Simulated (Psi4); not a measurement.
# C3N (SMILES [C]#CC#N): UMP2/def2-SVPD

What is the vertical doublet–quartet gap of C3N at UMP2/def2-SVPD? 

The calculation is run with Psi4 1.11.

4 further runs of the same task are left out: 4 that didn't finish.

**1. The system as given**

C3N has 4 atoms, charge 0, and is taken as a doublet. As SMILES, `[C]#CC#N`. The coordinates come from a GFN2-xTB relaxation.

Bond lengths: C1–C2 1.205 Å, C2–C3 1.367 Å, C3–N4 1.145 Å. Angles: C1–C2–C3 179.9°, C2–C3–N4 180.0°.

**2. The energy at UMP2/def2-SVPD**

job.inp reads:

```
memory 1600 MB

molecule geom {
  0 2
  C      0.890320    -0.780830     1.451360
  C      0.317470    -0.277960     0.518480
  C     -0.331870     0.290700    -0.541070
  N     -0.875920     0.768090    -1.428770
  units angstrom
  symmetry c1
}

set globals {
  basis           def2-SVPD
  reference       uhf
  puream          true
  e_convergence   1e-09
  d_convergence   1e-08
  scf_type        pk
  num_frozen_docc 4
  mp2_type        conv
  maxiter         200
}

energy("mp2")
```

Run with:

```
psi4 -n 1 job.inp job.out
```

job.out:

```text
[...]
  Running in c1 symmetry.
[...]
  Nuclear repulsion =   71.393833751484934
[...]
  Multiplicity = 2
[...]
  Nalpha       = 13
  Nbeta        = 12
[...]
    Number of basis functions: 80
[...]
   @UHF iter   1:  -167.64406758387844   -1.10973e+00   4.80242e-03 ADIIS/DIIS
[...]
   @UHF iter  20:  -167.75707825697339   -2.67164e-12   9.87907e-09 DIIS
[...]
   @S^2 Observed:                1.549707154E+00
[...]
    Orbital Energies [Eh]
    ---------------------
    Alpha Occupied:
       1A    -15.593544     2A    -11.356007     3A    -11.322464
       4A    -11.296232     5A     -1.230639     6A     -1.107697
       7A     -0.910354     8A     -0.666572     9A     -0.568147
      10A     -0.559522    11A     -0.559522    12A     -0.469905
      13A     -0.469905
    Alpha Virtual:
      14A      0.091086    15A      0.091088    16A      0.092523
      17A      0.145500    18A      0.190146    19A      0.268681
      20A      0.268681    21A      0.292979    22A      0.292979
      23A      0.312032    24A      0.362092    25A      0.374258
[...]
  @UHF Final Energy:  -167.75707825697339
   => Energetics <=
    Nuclear Repulsion Energy =             71.3938337514849337
    One-Electron Energy =                -366.7286585380621773
    Two-Electron Energy =                 127.5777465296038713
    Total Energy =                       -167.7570782569733865
  UHF NO Occupations:
  HONO-2 :   11  A 1.8201056
  HONO-1 :   12  A 1.8201051
[...]
 Multipole Moments:
 ------------------------------------------------------------------------------------
     Multipole            Electronic (a.u.)      Nuclear  (a.u.)        Total (a.u.)
 ------------------------------------------------------------------------------------
 L = 1.  Multiply by 2.5417464519 to convert [e a0] to [Debye]
 Dipole X            :          0.5716890            0.0024422            0.5741312
 Dipole Y            :         -0.5014707           -0.0021416           -0.5036123
 Dipole Z            :          0.9324236            0.0039836            0.9364073
 Magnitude           :                                                    1.2083504
[...]
	SCS-MP2 Total Energy (a.u.)        :  -168.17927797339226
	SOS-MP2 Total Energy (a.u.)        :  -168.13655733552702
	SCSN-MP2 Total Energy (a.u.)       :  -167.98264322490192
[...]
	SOS-PI-MP2 Total Energy (a.u.)     :  -168.19980384861930
[...]
	MP2 Total Energy (a.u.)            :  -168.20147273603050
[...]
```

It took 3.9 s on 1 thread of Intel Xeon Platinum 8375C at 2.90GHz (Ice Lake), shared host; peak memory 0.36 GiB.

**3. The quartet**

job.in reads:

```
memory 1600 MB

molecule {
  0 4
  C      0.890320    -0.780830     1.451360
  C      0.317470    -0.277960     0.518480
  C     -0.331870     0.290700    -0.541070
  N     -0.875920     0.768090    -1.428770
  units angstrom
  symmetry c1
  no_reorient
  no_com
}

set {
  basis def2-SVPD
  reference uhf
  puream true
  e_convergence 1e-09
  d_convergence 1e-08
  scf_type pk
  num_frozen_docc 4
  mp2_type conv
  maxiter 200
}

energy('mp2')
```

Run with:

```
psi4 -i job.in -o job.out -n 1
```

job.out:

```text
[...]
  Running in c1 symmetry.
[...]
  Nuclear repulsion =   71.393833751484920
[...]
  Multiplicity = 4
[...]
  Nalpha       = 14
  Nbeta        = 11
[...]
    Number of basis functions: 80
[...]
   @UHF iter   1:  -167.48508538802929   -9.50747e-01   4.71909e-03 ADIIS/DIIS
[...]
   @UHF iter  25:  -167.61768764063544   -6.25278e-12   7.63867e-09 DIIS
[...]
   @S^2 Observed:                3.953852590E+00
[...]
    Orbital Energies [Eh]
    ---------------------
    Alpha Occupied:
       1A    -15.603877     2A    -11.365532     3A    -11.336566
       4A    -11.300506     5A     -1.258960     6A     -1.173144
       7A     -0.928606     8A     -0.688183     9A     -0.660903
      10A     -0.597303    11A     -0.565758    12A     -0.558430
      13A     -0.479571    14A     -0.301723
    Alpha Virtual:
      15A      0.062738    16A      0.089508    17A      0.143497
      18A      0.187768    19A      0.249584    20A      0.274168
      21A      0.283341    22A      0.283647    23A      0.305255
      24A      0.310693    25A      0.358206    26A      0.359424
[...]
  @UHF Final Energy:  -167.61768764063544
   => Energetics <=
    Nuclear Repulsion Energy =             71.3938337514849195
    One-Electron Energy =                -366.4981188359489579
    Two-Electron Energy =                 127.4865974438286003
    Total Energy =                       -167.6176876406354381
  UHF NO Occupations:
  HONO-2 :   12  A 1.0000000
  HONO-1 :   13  A 1.0000000
[...]
 Multipole Moments:
 ------------------------------------------------------------------------------------
     Multipole            Electronic (a.u.)      Nuclear  (a.u.)        Total (a.u.)
 ------------------------------------------------------------------------------------
 L = 1.  Multiply by 2.5417464519 to convert [e a0] to [Debye]
 Dipole X            :          2.3368517           -1.6552489            0.6816028
 Dipole Y            :         -2.0495183            1.4514797           -0.5980386
 Dipole Z            :          3.8115862           -2.6999840            1.1116022
 Magnitude           :                                                    1.4345355
[...]
	SCS-MP2 Total Energy (a.u.)        :  -168.03226391991868
	SOS-MP2 Total Energy (a.u.)        :  -167.99133683257907
	SCSN-MP2 Total Energy (a.u.)       :  -167.83378266178855
[...]
	SOS-PI-MP2 Total Energy (a.u.)     :  -168.05361169790299
[...]
	MP2 Total Energy (a.u.)            :  -168.05184322927394
[...]
```

It took 4.2 s on 1 thread of Intel Xeon Platinum 8375C at 2.90GHz (Ice Lake), shared host; peak memory 0.36 GiB.

**4. Results**

Level: UMP2/def2-SVPD, 4 core orbitals frozen.

```
                                                           quantity          value
                                              doublet: total energy  -168.20147 Eh
doublet: HOMO energy (Hartree–Fock orbitals) (highest over α and β)      -12.53 eV
 doublet: LUMO energy (Hartree–Fock orbitals) (lowest over α and β)       -0.27 eV
               doublet: correlation energy (4 core orbitals frozen)     -444.4 mEh
                         doublet: ⟨S²⟩ of the reference determinant          1.550
                                              quartet: total energy  -168.05184 Eh
quartet: HOMO energy (Hartree–Fock orbitals) (highest over α and β)       -8.21 eV
 quartet: LUMO energy (Hartree–Fock orbitals) (lowest over α and β)       -0.95 eV
               quartet: correlation energy (4 core orbitals frozen)     -434.2 mEh
                         quartet: ⟨S²⟩ of the reference determinant          3.954
                   vertical energy of the quartet above the doublet       4.072 eV
```

What this shows: At this shape the quartet lies 4.07 eV (94 kcal/mol) above the doublet. ⟨S²⟩ (doublet) is 1.55 where a pure doublet has 0.75: the reference is spin-contaminated. ⟨S²⟩ (quartet) is 3.95 where a pure quartet has 3.75: the reference is spin-contaminated.
